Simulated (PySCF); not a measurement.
# 1,1,1-trifluoroethane (C₂H₃F₃): spin-spin couplings at several levels of theory

How much do the spin-spin couplings of 1,1,1-trifluoroethane (C₂H₃F₃) (`CC(F)(F)F`) depend on the level of theory, and what does each level cost?

Computed with PySCF 2.14.0, with density-fitted response routines of our own, on a single molecule in the gas phase. Atoms count from 0, in the outputs and in this text.

### 1 Starting geometry

8 atoms, charge 0, multiplicity 1; geometry from: GFN2-xTB. The atoms were then displaced at random by about 0.01 Å, so the start is not that level's minimum.

Bonds of the start (Å): C0–C1 1.53, C1–F2 1.35, C1–F3 1.32, C1–F4 1.34, C0–H5 1.08, C0–H6 1.10, C0–H7 1.06.

### 2 Geometry optimisation at PBE0-D3(BJ)/def2-SVP

The job: settings as JSON, then the geometry in Å.

```
{"job": {"xc": "PBE0", "basis": "def2-SVP", "d3": "d3bj", "grid": 1, "shake": 0.01, "kind": "geom"}, "charge": 0, "multiplicity": 1}
C      0.829530    -0.063710    -0.074490
C     -0.696100     0.030530     0.059710
F     -1.344460    -0.240330    -1.097700
F     -1.127710    -0.832040     0.966030
F     -1.111990     1.244150     0.435800
H      1.262720     0.191200     0.878830
H      1.140730     0.685780    -0.820410
H      1.102410    -1.034710    -0.400230
```

The run is started by

```bash
$ OMP_NUM_THREADS=1 python probes_run.py task.json out
```

The driver reads the jobs from task.json and runs them one after another.

The program printed:

```text
step   0  E = -376.90617478  max force = 0.035085
step   1  E = -376.90615399  max force = 0.011488
step   2  E = -376.90843400  max force = 0.005859
step   3  E = -376.90879848  max force = 0.002388
step   4  E = -376.90885596  max force = 0.001061
step   5  E = -376.90888351  max force = 0.000460
step   6  E = -376.90890516  max force = 0.001236
step   7  E = -376.90891600  max force = 0.001119
step   8  E = -376.90891766  max force = 0.000438
optimisation converged
```

Run time: 20 s. Hardware: 1 thread of Arm Neoverse V1, shared host; peak memory 0.36 GiB.

Relaxation path:

```tsv
step	energy from step 0 (eV)	largest force component (eV/Å)
0	0.0000	1.8041
1	0.0006	0.5907
2	-0.0615	0.3013
3	-0.0714	0.1228
4	-0.0730	0.0546
5	-0.0737	0.0237
6	-0.0743	0.0636
7	-0.0746	0.0575
8	-0.0746	0.0225
```

Close pairs (by a distance rule), those that changed most:

```tsv
bond	before (Å)	after (Å)	change (Å)
C0–H7	1.060	1.097	+0.037
C0–C1	1.534	1.499	-0.035
C0–H5	1.078	1.097	+0.020
C1–F2	1.354	1.337	-0.017
C1–F3	1.324	1.338	+0.014
C0–H6	1.102	1.097	-0.005
C1–F4	1.337	1.338	+0.001
```

The final coordinates are the input of the step that follows.

```tsv
at the end point	value
point group (found at 0.08 Å tolerance)	C3v
rotational constants (GHz, main isotopes)	5.528, 5.223, 5.221
dipole moment (D)	2.17
```

### 3 Spin-spin couplings: LDA/pcJ-1

The job: settings as JSON, then the geometry in Å.

```
{"job": {"kind": "j", "xc": "LDA", "basis": "pcJ-1"}, "charge": 0, "multiplicity": 1}
C      0.717766     0.095824     0.339293
C     -0.619972    -0.088996    -0.311441
F     -0.500773    -0.565396    -1.555200
F     -1.383920    -0.948066     0.372929
F     -1.293798     1.064322    -0.391018
H      0.580371     0.485668     1.355760
H      1.315604     0.806181    -0.245541
H      1.238207    -0.869151     0.385865
```

Level: LDA/pcJ-1 indirect spin-spin coupling, non-relativistic, gas phase.

The program printed:

```text
coarse grid: 7296 points
cycle   1  E = -374.8365239336  dE =  5.752e-01  |g| = 8.520e-01  |ddm| = 2.213e+00
cycle   2  E = -374.5819428366  dE =  2.546e-01  |g| = 1.569e+00  |ddm| = 1.106e+00
cycle   3  E = -374.9517973018  dE = -3.699e-01  |g| = 1.122e-01  |ddm| = 7.082e-01
cycle   4  E = -374.9534893208  dE = -1.692e-03  |g| = 7.372e-02  |ddm| = 1.106e-01
cycle   5  E = -374.9546303205  dE = -1.141e-03  |g| = 6.763e-03  |ddm| = 4.416e-02
cycle   6  E = -374.9546391482  dE = -8.828e-06  |g| = 2.078e-03  |ddm| = 6.333e-03
final grid: 73344 points
cycle   7  E = -374.9696121726  dE = -1.344e-04  |g| = 5.947e-03  |ddm| = 1.385e-02
cycle   8  E = -374.9696050183  dE =  7.154e-06  |g| = 8.469e-03  |ddm| = 7.742e-03
cycle   9  E = -374.9696165163  dE = -1.150e-05  |g| = 1.258e-03  |ddm| = 5.161e-03
cycle  10  E = -374.9696166567  dE = -1.404e-07  |g| = 7.263e-04  |ddm| = 9.013e-04
cycle  11  E = -374.9696167512  dE = -9.455e-08  |g| = 8.662e-05  |ddm| = 4.249e-04
cycle  12  E = -374.9696167525  dE = -1.329e-09  |g| = 2.445e-05  |ddm| = 5.944e-05
cycle  13  E = -374.9696167526  dE = -8.231e-11  |g| = 9.102e-06  |ddm| = 1.625e-05
converged SCF energy = -374.9696167526

Indirect spin-spin couplings (Hz)
  i      j    bonds     total        FC       PSO       DSO        SD
  0 C    1 C    1     48.491    49.040    -1.754     0.373     0.832
  0 C    2 F    2     31.219    35.536    -4.933    -0.066     0.682
  0 C    3 F    2     31.312    35.642    -4.938    -0.065     0.672
  0 C    4 F    2     31.075    35.377    -4.921    -0.066     0.686
  0 C    5 H    1    104.346   102.185     1.073     0.811     0.277
  0 C    6 H    1    104.374   102.213     1.073     0.811     0.277
  0 C    7 H    1    104.429   102.268     1.073     0.812     0.277
  1 C    2 F    1   -360.357  -333.781   -36.134     1.358     8.199
  1 C    3 F    1   -359.994  -333.594   -36.007     1.359     8.247
  1 C    4 F    1   -360.019  -333.657   -35.971     1.358     8.251
  1 C    5 H    2     -3.687    -3.699    -0.321     0.258     0.075
  1 C    6 H    2     -3.668    -3.681    -0.320     0.257     0.076
  1 C    7 H    2     -3.691    -3.704    -0.322     0.259     0.075
  2 F    3 F    2    -17.194   -27.504   -34.661    -0.544    45.514
  2 F    4 F    2    -17.316   -26.929   -35.399    -0.541    45.552
  2 F    5 H    3     28.427    29.427     1.264    -2.259    -0.005
  2 F    6 H    3      0.470     0.637     0.327    -0.145    -0.350
  2 F    7 H    3      0.531     0.698     0.328    -0.139    -0.355
  3 F    4 F    2    -16.812   -26.923   -35.013    -0.539    45.662
  3 F    5 H    3      0.541     0.719     0.316    -0.136    -0.358
  3 F    6 H    3     28.512    29.509     1.266    -2.258    -0.005
  3 F    7 H    3      0.504     0.675     0.324    -0.138    -0.358
  4 F    5 H    3      0.460     0.626     0.331    -0.143    -0.354
  4 F    6 H    3      0.466     0.634     0.327    -0.141    -0.354
  4 F    7 H    3     28.287    29.285     1.265    -2.258    -0.005
  5 H    6 H    2     -8.893    -9.283     2.478    -2.292     0.204
  5 H    7 H    2     -8.881    -9.271     2.480    -2.293     0.203
  6 H    7 H    2     -8.842    -9.230     2.486    -2.299     0.201
```

Wall time 9.4 s (1 thread of Arm Neoverse V1, shared host); peak memory 0.48 GiB.

Couplings of 1 Hz or more, nine at most for each number of bonds, with means over like pairs (isotopes 13C, 19F, 1H):

```tsv
pair	bonds	J (Hz)	Fermi contact (Hz)
C1–F2	1	-360.1	-333.7
C0–H5	1	104.4	102.2
C0–C1	1	48.5	49.0
C0–F2	2	31.2	35.5
F2–F3	2	-17.1	-27.1
H5–H6	2	-8.9	-9.3
C1–H5	2	-3.7	-3.7
F2–H5	3	9.8	10.2
```

### 4 J couplings: PBE/pcJ-1

Same as in step 3 but for these lines:

```diff
@@ -1,2 +1,2 @@
-{"job": {"kind": "j", "xc": "LDA", "basis": "pcJ-1"}, "charge": 0, "multiplicity": 1}
+{"job": {"kind": "j", "xc": "PBE", "basis": "pcJ-1"}, "charge": 0, "multiplicity": 1}
 C      0.717766     0.095824     0.339293
```

With the program's defaults for keys left out, this is: PBE/pcJ-1 indirect spin-spin coupling, non-relativistic, gas phase.

The program printed:

```text
coarse grid: 7296 points
cycle   1  E = -377.0057410732  dE =  6.048e-01  |g| = 8.840e-01  |ddm| = 2.210e+00
cycle   2  E = -376.7398700474  dE =  2.659e-01  |g| = 1.615e+00  |ddm| = 1.142e+00
cycle   3  E = -377.1281258500  dE = -3.883e-01  |g| = 1.096e-01  |ddm| = 7.362e-01
cycle   4  E = -377.1300951411  dE = -1.969e-03  |g| = 6.301e-02  |ddm| = 1.074e-01
cycle   5  E = -377.1309399035  dE = -8.448e-04  |g| = 7.497e-03  |ddm| = 3.856e-02
cycle   6  E = -377.1309505494  dE = -1.065e-05  |g| = 2.175e-03  |ddm| = 6.720e-03
cycle   7  E = -377.1309512849  dE = -7.355e-07  |g| = 1.985e-04  |ddm| = 1.596e-03
final grid: 73344 points
cycle   8  E = -377.1917135134  dE = -2.218e-04  |g| = 1.219e-02  |ddm| = 1.985e-02
cycle   9  E = -377.1916565915  dE =  5.692e-05  |g| = 2.203e-02  |ddm| = 1.795e-02
cycle  10  E = -377.1917416322  dE = -8.504e-05  |g| = 1.363e-03  |ddm| = 1.110e-02
cycle  11  E = -377.1917419002  dE = -2.680e-07  |g| = 6.792e-04  |ddm| = 1.219e-03
cycle  12  E = -377.1917419849  dE = -8.474e-08  |g| = 1.021e-04  |ddm| = 3.975e-04
cycle  13  E = -377.1917419869  dE = -1.955e-09  |g| = 3.256e-05  |ddm| = 8.835e-05
cycle  14  E = -377.1917419871  dE = -1.786e-10  |g| = 8.336e-06  |ddm| = 2.386e-05
converged SCF energy = -377.1917419871

Indirect spin-spin couplings (Hz)
  i      j    bonds     total        FC       PSO       DSO        SD
  0 C    1 C    1     60.373    60.741    -1.647     0.373     0.906
  0 C    2 F    2     34.767    38.723    -4.597    -0.065     0.706
  0 C    3 F    2     34.846    38.817    -4.602    -0.064     0.694
  0 C    4 F    2     34.666    38.607    -4.587    -0.065     0.711
  0 C    5 H    1    125.207   123.191     0.982     0.805     0.228
  0 C    6 H    1    125.229   123.213     0.982     0.805     0.229
  0 C    7 H    1    125.295   123.279     0.981     0.806     0.228
  1 C    2 F    1   -372.541  -346.668   -35.704     1.361     8.470
  1 C    3 F    1   -372.221  -346.524   -35.583     1.361     8.525
  1 C    4 F    1   -372.228  -346.570   -35.548     1.361     8.529
  1 C    5 H    2     -5.186    -5.225    -0.310     0.257     0.092
  1 C    6 H    2     -5.159    -5.199    -0.309     0.257     0.092
  1 C    7 H    2     -5.191    -5.231    -0.310     0.258     0.092
  2 F    3 F    2      6.436    -8.407   -33.621    -0.541    49.006
  2 F    4 F    2      5.962    -8.220   -34.325    -0.538    49.045
  2 F    5 H    3     30.737    31.704     1.296    -2.259    -0.004
  2 F    6 H    3      0.202     0.422     0.303    -0.145    -0.378
  2 F    7 H    3      0.226     0.444     0.304    -0.139    -0.383
  3 F    4 F    2      6.678    -7.977   -33.951    -0.536    49.143
  3 F    5 H    3      0.266     0.497     0.292    -0.136    -0.386
  3 F    6 H    3     30.821    31.786     1.298    -2.258    -0.005
  3 F    7 H    3      0.239     0.462     0.300    -0.138    -0.386
  4 F    5 H    3      0.187     0.404     0.307    -0.143    -0.381
  4 F    6 H    3      0.177     0.397     0.303    -0.141    -0.382
  4 F    7 H    3     30.603    31.568     1.297    -2.258    -0.004
  5 H    6 H    2    -12.799   -13.199     2.487    -2.300     0.213
  5 H    7 H    2    -12.778   -13.177     2.488    -2.301     0.212
  6 H    7 H    2    -12.735   -13.132     2.494    -2.307     0.210
```

Run time: 16 s. Hardware: 1 thread of Arm Neoverse V1, shared host; peak memory 0.45 GiB.

This run: J(C1,F2) -372.3 Hz, J(C0,H5) 125.2 Hz, J(C0,C1) 60.4 Hz (means over like pairs).

### 5 J couplings: KT2/pcJ-1

Same as in step 4 but for these lines:

```diff
@@ -1,2 +1,2 @@
-{"job": {"kind": "j", "xc": "PBE", "basis": "pcJ-1"}, "charge": 0, "multiplicity": 1}
+{"job": {"kind": "j", "xc": "KT2", "basis": "pcJ-1"}, "charge": 0, "multiplicity": 1}
 C      0.717766     0.095824     0.339293
```

Level: KT2/pcJ-1 indirect spin-spin coupling, non-relativistic, gas phase.

The program printed:

```text
coarse grid: 7296 points
cycle   1  E = -382.4849565800  dE =  6.533e-01  |g| = 1.091e+00  |ddm| = 2.187e+00
cycle   2  E = -382.1278806842  dE =  3.571e-01  |g| = 1.906e+00  |ddm| = 1.402e+00
cycle   3  E = -382.6579334039  dE = -5.301e-01  |g| = 1.228e-01  |ddm| = 9.391e-01
cycle   4  E = -382.6606870769  dE = -2.754e-03  |g| = 5.947e-02  |ddm| = 1.193e-01
cycle   5  E = -382.6614976817  dE = -8.106e-04  |g| = 8.901e-03  |ddm| = 3.960e-02
cycle   6  E = -382.6615126065  dE = -1.492e-05  |g| = 2.523e-03  |ddm| = 7.960e-03
cycle   7  E = -382.6615137153  dE = -1.109e-06  |g| = 2.614e-04  |ddm| = 2.078e-03
final grid: 73344 points
cycle   8  E = -382.7920368220  dE = -7.047e-04  |g| = 4.618e-02  |ddm| = 3.827e-02
cycle   9  E = -382.7914470004  dE =  5.898e-04  |g| = 7.770e-02  |ddm| = 5.595e-02
cycle  10  E = -382.7923206570  dE = -8.737e-04  |g| = 2.457e-03  |ddm| = 3.706e-02
cycle  11  E = -382.7923215798  dE = -9.229e-07  |g| = 1.072e-03  |ddm| = 2.143e-03
cycle  12  E = -382.7923218075  dE = -2.277e-07  |g| = 1.081e-04  |ddm| = 8.854e-04
cycle  13  E = -382.7923218085  dE = -9.667e-10  |g| = 8.092e-05  |ddm| = 9.912e-05
cycle  14  E = -382.7923218094  dE = -9.501e-10  |g| = 1.072e-05  |ddm| = 4.712e-05
converged SCF energy = -382.7923218094

Indirect spin-spin couplings (Hz)
  i      j    bonds     total        FC       PSO       DSO        SD
  0 C    1 C    1     49.731    49.986    -1.534     0.373     0.907
  0 C    2 F    2     27.242    31.239    -4.691    -0.065     0.759
  0 C    3 F    2     27.318    31.331    -4.696    -0.064     0.747
  0 C    4 F    2     27.107    31.090    -4.681    -0.065     0.764
  0 C    5 H    1    131.485   129.583     0.903     0.790     0.209
  0 C    6 H    1    131.524   129.622     0.903     0.789     0.209
  0 C    7 H    1    131.587   129.686     0.903     0.790     0.209
  1 C    2 F    1   -380.455  -356.881   -33.807     1.362     8.870
  1 C    3 F    1   -379.961  -356.558   -33.694     1.362     8.929
  1 C    4 F    1   -380.002  -356.639   -33.661     1.362     8.936
  1 C    5 H    2     -6.384    -6.423    -0.303     0.256     0.086
  1 C    6 H    2     -6.358    -6.397    -0.302     0.255     0.086
  1 C    7 H    2     -6.388    -6.427    -0.303     0.257     0.086
  2 F    3 F    2    -36.692   -53.213   -42.907    -0.546    59.973
  2 F    4 F    2    -36.963   -52.827   -43.605    -0.543    60.012
  2 F    5 H    3     33.132    34.027     1.349    -2.263     0.020
  2 F    6 H    3     -1.692    -1.368     0.284    -0.152    -0.456
  2 F    7 H    3     -1.639    -1.315     0.286    -0.146    -0.463
  3 F    4 F    2    -36.430   -52.776   -43.258    -0.541    60.145
  3 F    5 H    3     -1.628    -1.293     0.274    -0.144    -0.466
  3 F    6 H    3     33.224    34.116     1.351    -2.262     0.019
  3 F    7 H    3     -1.665    -1.336     0.282    -0.145    -0.466
  4 F    5 H    3     -1.702    -1.379     0.289    -0.150    -0.461
  4 F    6 H    3     -1.699    -1.374     0.285    -0.149    -0.461
  4 F    7 H    3     32.960    33.852     1.350    -2.262     0.020
  5 H    6 H    2    -17.673   -18.088     2.505    -2.329     0.239
  5 H    7 H    2    -17.656   -18.070     2.506    -2.330     0.238
  6 H    7 H    2    -17.592   -18.005     2.512    -2.336     0.237
```

It took 17 s on 1 thread of Arm Neoverse V1, shared host; peak memory 0.45 GiB.

In short: J(C1,F2) -380.1 Hz, J(C0,H5) 131.5 Hz, J(C0,C1) 49.7 Hz (means over like pairs).

### 6 Spin-spin couplings: PBE0/pcJ-1

Same as in step 5 but for these lines:

```diff
@@ -1,2 +1,2 @@
-{"job": {"kind": "j", "xc": "KT2", "basis": "pcJ-1"}, "charge": 0, "multiplicity": 1}
+{"job": {"kind": "j", "xc": "PBE0", "basis": "pcJ-1"}, "charge": 0, "multiplicity": 1}
 C      0.717766     0.095824     0.339293
```

Method: PBE0/pcJ-1 indirect spin-spin coupling, non-relativistic, gas phase.

The program printed:

```text
coarse grid: 7296 points
cycle   1  E = -377.0306181053  dE =  6.592e-01  |g| = 8.567e-01  |ddm| = 2.170e+00
cycle   2  E = -376.9289374560  dE =  1.017e-01  |g| = 1.231e+00  |ddm| = 8.913e-01
cycle   3  E = -377.1493686024  dE = -2.204e-01  |g| = 5.762e-02  |ddm| = 5.237e-01
cycle   4  E = -377.1498288354  dE = -4.602e-04  |g| = 3.336e-02  |ddm| = 5.065e-02
cycle   5  E = -377.1500654255  dE = -2.366e-04  |g| = 2.554e-03  |ddm| = 2.085e-02
cycle   6  E = -377.1500665536  dE = -1.128e-06  |g| = 3.383e-04  |ddm| = 1.649e-03
final grid: 73344 points
cycle   7  E = -377.1949576460  dE = -1.346e-04  |g| = 6.382e-03  |ddm| = 1.416e-02
cycle   8  E = -377.1949532017  dE =  4.444e-06  |g| = 8.356e-03  |ddm| = 7.806e-03
cycle   9  E = -377.1949654546  dE = -1.225e-05  |g| = 6.181e-04  |ddm| = 4.106e-03
cycle  10  E = -377.1949654968  dE = -4.212e-08  |g| = 3.303e-04  |ddm| = 4.947e-04
cycle  11  E = -377.1949655161  dE = -1.931e-08  |g| = 3.170e-05  |ddm| = 1.796e-04
cycle  12  E = -377.1949655162  dE = -1.796e-10  |g| = 9.340e-06  |ddm| = 2.349e-05
converged SCF energy = -377.1949655162

Indirect spin-spin couplings (Hz)
  i      j    bonds     total        FC       PSO       DSO        SD
  0 C    1 C    1     64.904    65.185    -1.612     0.371     0.960
  0 C    2 F    2     34.453    38.082    -4.285    -0.065     0.721
  0 C    3 F    2     34.529    38.174    -4.290    -0.064     0.710
  0 C    4 F    2     34.351    37.965    -4.275    -0.065     0.726
  0 C    5 H    1    129.129   127.268     0.928     0.796     0.137
  0 C    6 H    1    129.155   127.294     0.928     0.796     0.137
  0 C    7 H    1    129.216   127.355     0.927     0.796     0.137
  1 C    2 F    1   -332.299  -309.572   -33.159     1.360     9.073
  1 C    3 F    1   -332.023  -309.488   -33.031     1.360     9.136
  1 C    4 F    1   -332.037  -309.541   -32.998     1.360     9.142
  1 C    5 H    2     -6.559    -6.610    -0.298     0.255     0.093
  1 C    6 H    2     -6.533    -6.584    -0.297     0.255     0.094
  1 C    7 H    2     -6.566    -6.617    -0.299     0.256     0.093
  2 F    3 F    2     72.602    45.895   -23.243    -0.541    50.491
  2 F    4 F    2     72.315    46.263   -23.928    -0.538    50.517
  2 F    5 H    3     33.511    34.448     1.384    -2.260    -0.061
  2 F    6 H    3      0.720     0.900     0.373    -0.150    -0.403
  2 F    7 H    3      0.751     0.929     0.374    -0.144    -0.408
  3 F    4 F    2     72.909    46.420   -23.593    -0.536    50.618
  3 F    5 H    3      0.791     0.981     0.363    -0.141    -0.411
  3 F    6 H    3     33.607    34.542     1.386    -2.259    -0.061
  3 F    7 H    3      0.760     0.943     0.371    -0.143    -0.411
  4 F    5 H    3      0.702     0.878     0.377    -0.148    -0.406
  4 F    6 H    3      0.697     0.877     0.373    -0.146    -0.407
  4 F    7 H    3     33.373    34.308     1.384    -2.259    -0.060
  5 H    6 H    2    -15.027   -15.418     2.478    -2.321     0.234
  5 H    7 H    2    -15.007   -15.397     2.480    -2.323     0.233
  6 H    7 H    2    -14.961   -15.349     2.485    -2.329     0.232
```

Run time: 21 s. Hardware: 1 thread of Arm Neoverse V1, shared host; peak memory 0.76 GiB.

This run: J(C1,F2) -332.1 Hz, J(C0,H5) 129.2 Hz, J(F2,F3) 72.6 Hz (means over like pairs).

### 7 J couplings: B97-2/pcJ-1

Same as in step 6 but for these lines:

```diff
@@ -1,2 +1,2 @@
-{"job": {"kind": "j", "xc": "PBE0", "basis": "pcJ-1"}, "charge": 0, "multiplicity": 1}
+{"job": {"kind": "j", "xc": "B97-2", "basis": "pcJ-1"}, "charge": 0, "multiplicity": 1}
 C      0.717766     0.095824     0.339293
```

Method: B97-2/pcJ-1 indirect spin-spin coupling, non-relativistic, gas phase.

The program printed:

```text
coarse grid: 7296 points
cycle   1  E = -377.2888017433  dE =  6.524e-01  |g| = 9.034e-01  |ddm| = 2.178e+00
cycle   2  E = -377.1620569550  dE =  1.267e-01  |g| = 1.331e+00  |ddm| = 9.564e-01
cycle   3  E = -377.4179146228  dE = -2.559e-01  |g| = 6.026e-02  |ddm| = 5.729e-01
cycle   4  E = -377.4184601824  dE = -5.456e-04  |g| = 3.500e-02  |ddm| = 5.582e-02
cycle   5  E = -377.4187284194  dE = -2.682e-04  |g| = 2.618e-03  |ddm| = 2.194e-02
cycle   6  E = -377.4187296020  dE = -1.183e-06  |g| = 6.146e-04  |ddm| = 2.007e-03
final grid: 73344 points
cycle   7  E = -377.4536415104  dE = -1.410e-04  |g| = 1.297e-02  |ddm| = 1.692e-02
cycle   8  E = -377.4536264611  dE =  1.505e-05  |g| = 1.625e-02  |ddm| = 1.163e-02
cycle   9  E = -377.4536602652  dE = -3.380e-05  |g| = 1.142e-03  |ddm| = 7.114e-03
cycle  10  E = -377.4536604928  dE = -2.276e-07  |g| = 3.024e-04  |ddm| = 7.812e-04
cycle  11  E = -377.4536605115  dE = -1.864e-08  |g| = 2.968e-05  |ddm| = 2.102e-04
cycle  12  E = -377.4536605116  dE = -1.577e-10  |g| = 1.181e-05  |ddm| = 2.257e-05
converged SCF energy = -377.4536605116

Indirect spin-spin couplings (Hz)
  i      j    bonds     total        FC       PSO       DSO        SD
  0 C    1 C    1     64.159    64.503    -1.589     0.371     0.874
  0 C    2 F    2     33.605    37.089    -4.143    -0.065     0.725
  0 C    3 F    2     33.699    37.196    -4.148    -0.064     0.714
  0 C    4 F    2     33.487    36.956    -4.133    -0.065     0.729
  0 C    5 H    1    123.526   121.621     0.894     0.794     0.217
  0 C    6 H    1    123.547   121.642     0.894     0.793     0.217
  0 C    7 H    1    123.612   121.708     0.893     0.794     0.217
  1 C    2 F    1   -329.978  -306.762   -33.072     1.359     8.497
  1 C    3 F    1   -329.686  -306.651   -32.948     1.360     8.554
  1 C    4 F    1   -329.713  -306.716   -32.916     1.359     8.559
  1 C    5 H    2     -5.906    -5.941    -0.297     0.255     0.077
  1 C    6 H    2     -5.886    -5.922    -0.296     0.254     0.077
  1 C    7 H    2     -5.913    -5.948    -0.298     0.256     0.077
  2 F    3 F    2     52.145    26.378   -23.135    -0.541    49.444
  2 F    4 F    2     52.188    27.060   -23.807    -0.538    49.473
  2 F    5 H    3     31.738    32.627     1.400    -2.261    -0.029
  2 F    6 H    3      0.654     0.839     0.360    -0.150    -0.396
  2 F    7 H    3      0.713     0.897     0.361    -0.144    -0.400
  3 F    4 F    2     52.568    27.002   -23.474    -0.536    49.575
  3 F    5 H    3      0.715     0.911     0.350    -0.142    -0.404
  3 F    6 H    3     31.836    32.722     1.402    -2.260    -0.029
  3 F    7 H    3      0.687     0.876     0.358    -0.143    -0.403
  4 F    5 H    3      0.649     0.832     0.364    -0.148    -0.399
  4 F    6 H    3      0.647     0.834     0.361    -0.147    -0.400
  4 F    7 H    3     31.603    32.491     1.400    -2.260    -0.028
  5 H    6 H    2    -12.872   -13.246     2.484    -2.327     0.217
  5 H    7 H    2    -12.854   -13.227     2.485    -2.328     0.216
  6 H    7 H    2    -12.815   -13.186     2.491    -2.334     0.214
```

It took 21 s on 1 thread of Arm Neoverse V1, shared host; peak memory 0.76 GiB.

This run: J(C1,F2) -329.8 Hz, J(C0,H5) 123.6 Hz, J(C0,C1) 64.2 Hz (means over like pairs).

(Part 1 of 2 ends here.)
